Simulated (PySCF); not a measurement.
# ClNO: the cost of one run

Computed with PySCF 2.14.0, with density-fitted response routines of our own, on a single molecule in the gas phase. Atoms count from 0, in the outputs and in this text.

### Step 1. The molecule as given

3 atoms, charge 0, multiplicity 1; geometry from: GFN2-xTB.

Bonds of the start (Å): O0–N1 1.16, N1–Cl2 1.79.

### Step 2. Geometry optimisation at PBE0-D3(BJ)/def2-TZVP

The job: settings as JSON, then the geometry in Å.

```
{"job": {"xc": "PBE0", "basis": "def2-TZVP", "d3": "d3bj", "grid": 2, "kind": "geom"}, "charge": 0, "multiplicity": 1}
O     -1.552230    -0.209400    -0.005620
N     -0.683130     0.563760    -0.005570
Cl     0.970380    -0.128230     0.004740
```

Q: Estimate the wall time of this first job on 2 threads of Intel Xeon 6975P-C (Granite Rapids), shared host.

About 5.8 s.
